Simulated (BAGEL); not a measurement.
# COF3 (SMILES [O]C(F)(F)F): UHF/def2-SVPD (density fitting with qzvpp-jkfit)

Aim: the vertical doublet–quartet gap of COF3 at UHF/def2-SVPD (density fitting with qzvpp-jkfit), from 2 runs. 

Program for the calculation: BAGEL 1.2.2.

2 further runs of the same task are left out: 2 that didn't finish.

### 1 Starting point

The species is COF3 (5 atoms), meant as a doublet with charge 0. As SMILES, `[O]C(F)(F)F`. Geometry: relaxed at GFN2-xTB.

Bond lengths: O1–C2 1.265 Å, C2–F3 1.368 Å, C2–F4 1.350 Å, C2–F5 1.358 Å. Angles: O1–C2–F3 111.7°, O1–C2–F4 114.9°, O1–C2–F5 113.5°, F3–C2–F4 105.3°, F3–C2–F5 105.1°, F4–C2–F5 105.4°.

### 2 A single-point energy at UHF/def2-SVPD (density fitting with qzvpp-jkfit)

input.json

```json
{ "bagel": [

{
  "title": "molecule",
  "basis": "def2-svpd.json",
  "df_basis": "qzvpp-jkfit",
  "angstrom": true,
  "geometry": [
    { "atom": "O", "xyz": [   -0.853800,    0.119230,    1.020560 ] },
    { "atom": "C", "xyz": [   -0.055290,    0.005440,    0.045550 ] },
    { "atom": "F", "xyz": [    1.153020,   -0.503760,    0.436540 ] },
    { "atom": "F", "xyz": [   -0.479920,   -0.807890,   -0.944710 ] },
    { "atom": "F", "xyz": [    0.235990,    1.186970,   -0.557940 ] }
  ]
},
{
  "title": "uhf",
  "nopen": 1
},
{
  "title": "print",
  "file": "orbitals.molden",
  "orbitals": true
}

]}
```

The basis set def2-SVPD is read from a file made from the Basis Set Exchange's data (not shown).

On the command line:

```
$ BAGEL_NUM_THREADS=1 BAGEL input.json > input.out
```

The program printed:

```text
* using 1 threads per process

  ===============================================================
  ===============================================================

  *** Geometry ***

  { "atom" : "O", "xyz" : [     -1.613448,      0.225312,      1.928579 ] },
  { "atom" : "C", "xyz" : [     -0.104483,      0.010280,      0.086077 ] },
  { "atom" : "F", "xyz" : [      2.178892,     -0.951968,      0.824941 ] },
  { "atom" : "F", "xyz" : [     -0.906917,     -1.526691,     -1.785243 ] },
  { "atom" : "F", "xyz" : [      0.445956,      2.243048,     -1.054354 ] },

  Number of auxiliary basis functions:      383

  Since a DF basis is specified, we compute 2- and 3-index integrals:
    o Being stored without compression. Storage requirement is 0.038 GB

  Number of basis functions:      112
  Number of electrons      :       41

    * METHOD: MOLECULE                             0.17

  *** Open-shell HF ***

  === Nuclear Repulsion ===
   194.8003603351

      * DIIS with orbital gradients will be used.

  === UHF iteration (def2-svpd.json) ===
      0       -410.29351260          0.04736289           0.11
      1       -410.54002416          0.03412162           0.12
      2       -410.63055411          0.02047889           0.12
      3       -410.68631953          0.00110427           0.12
      4       -410.68698625          0.00031617           0.12
      5       -410.68704939          0.00012247           0.12
      6       -410.68706777          0.00003163           0.12
      7       -410.68707064          0.00001553           0.12
      8       -410.68707128          0.00000558           0.12
      9       -410.68707152          0.00000253           0.11
     10       -410.68707157          0.00000142           0.11
     11       -410.68707157          0.00000112           0.11
     12       -410.68707158          0.00000094           0.11
     13       -410.68707158          0.00000080           0.11
     14       -410.68707158          0.00000076           0.11
     15       -410.68707158          0.00000075           0.11
     16       -410.68707158          0.00000075           0.11
     17       -410.68707159          0.00000075           0.11
     18       -410.68707159          0.00000074           0.11
     19       -410.68707162          0.00000069           0.11
     20       -410.68707167          0.00000060           0.11
     21       -410.68707171          0.00000050           0.12
     22       -410.68707175          0.00000036           0.11
     23       -410.68707177          0.00000020           0.11
     24       -410.68707178          0.00000012           0.12
     25       -410.68707178          0.00000008           0.12
     26       -410.68707178          0.00000006           0.11
     27       -410.68707178          0.00000004           0.12
     28       -410.68707178          0.00000003           0.12
     29       -410.68707178          0.00000002           0.11
     30       -410.68707178          0.00000002           0.12
     31       -410.68707178          0.00000002           0.12
     32       -410.68707178          0.00000002           0.12
     33       -410.68707178          0.00000002           0.11
     34       -410.68707178          0.00000001           0.11
     35       -410.68707178          0.00000001           0.11
    * SCF iteration converged.

    * S^2 (UHF) is 0.7569

    * Permanent dipole moment:
           (    0.253221,    -0.028467,    -0.278237) a.u.

    * METHOD: UHF                                  4.26

    * METHOD: PRINT                                0.03

  ===============================================================
```

It took 4.8 s on 1 thread of Arm Neoverse V1, shared host; peak memory 0.12 GiB.

### 3 The quartet at the same level

input.json

```json
{ "bagel" : [

{
  "title" : "molecule",
  "basis" : "def2-svpd.json",
  "df_basis" : "qzvpp-jkfit",
  "angstrom" : true,
  "geometry" : [
    { "atom" : "O", "xyz" : [   -0.853800,    0.119230,    1.020560 ] },
    { "atom" : "C", "xyz" : [   -0.055290,    0.005440,    0.045550 ] },
    { "atom" : "F", "xyz" : [    1.153020,   -0.503760,    0.436540 ] },
    { "atom" : "F", "xyz" : [   -0.479920,   -0.807890,   -0.944710 ] },
    { "atom" : "F", "xyz" : [    0.235990,    1.186970,   -0.557940 ] }
  ]
},
{ "title" : "uhf", "nopen" : 3 },
{ "title" : "print", "file" : "orbitals.molden", "orbitals" : true }

]}
```

The basis set def2-SVPD is read from a file made from the Basis Set Exchange's data (not shown).

On the command line:

```
$ BAGEL_NUM_THREADS=1 BAGEL input.json > input.out
```

The program printed:

```text
* using 1 threads per process

  ===============================================================
  ===============================================================

  *** Geometry ***

  { "atom" : "O", "xyz" : [     -1.613448,      0.225312,      1.928579 ] },
  { "atom" : "C", "xyz" : [     -0.104483,      0.010280,      0.086077 ] },
  { "atom" : "F", "xyz" : [      2.178892,     -0.951968,      0.824941 ] },
  { "atom" : "F", "xyz" : [     -0.906917,     -1.526691,     -1.785243 ] },
  { "atom" : "F", "xyz" : [      0.445956,      2.243048,     -1.054354 ] },

  Number of auxiliary basis functions:      383

  Since a DF basis is specified, we compute 2- and 3-index integrals:
    o Being stored without compression. Storage requirement is 0.038 GB

  Number of basis functions:      112
  Number of electrons      :       41

    * METHOD: MOLECULE                             0.17

  *** Open-shell HF ***

  === Nuclear Repulsion ===
   194.8003603351

      * DIIS with orbital gradients will be used.

  === UHF iteration (def2-svpd.json) ===
      0       -409.64479129          0.05300989           0.12
      1       -409.73068772          0.05800529           0.12
      2       -409.95183101          0.04267009           0.12
      3       -410.25934361          0.00368640           0.12
      4       -410.28170737          0.00191747           0.12
      5       -410.28686655          0.00108464           0.12
      6       -410.28942974          0.00050190           0.13
      7       -410.28999074          0.00021944           0.12
      8       -410.29012145          0.00010655           0.12
      9       -410.29016431          0.00004071           0.12
     10       -410.29016992          0.00001887           0.12
     11       -410.29017158          0.00000933           0.12
     12       -410.29017188          0.00000436           0.12
     13       -410.29017198          0.00000293           0.12
     14       -410.29017203          0.00000206           0.12
     15       -410.29017205          0.00000120           0.12
     16       -410.29017205          0.00000075           0.12
     17       -410.29017206          0.00000052           0.12
     18       -410.29017206          0.00000035           0.12
     19       -410.29017206          0.00000018           0.12
     20       -410.29017206          0.00000009           0.12
     21       -410.29017206          0.00000006           0.12
     22       -410.29017206          0.00000004           0.12
     23       -410.29017206          0.00000003           0.12
     24       -410.29017206          0.00000002           0.12
     25       -410.29017206          0.00000001           0.12
     26       -410.29017206          0.00000001           0.12
    * SCF iteration converged.

    * S^2 (UHF) is 3.7696

    * Permanent dipole moment:
           (   -0.894244,     0.105839,     0.885646) a.u.

    * METHOD: UHF                                  3.33

    * METHOD: PRINT                                0.03

  ===============================================================
```

Wall time 3.9 s (1 thread of Arm Neoverse V1, shared host); peak memory 0.12 GiB.

### 4 Summary of results

At UHF/def2-SVPD (density fitting with qzvpp-jkfit):

```
                                        quantity          value
                           doublet: total energy  -410.68707 Eh
                          doublet: dipole moment         0.96 D
                                   doublet: ⟨S²⟩          0.757
                           quartet: total energy  -410.29017 Eh
                          quartet: dipole moment         3.21 D
                                   quartet: ⟨S²⟩          3.770
vertical energy of the quartet above the doublet      10.800 eV
```

In words: At this shape the quartet lies 10.80 eV (1042 kJ/mol) above the doublet.
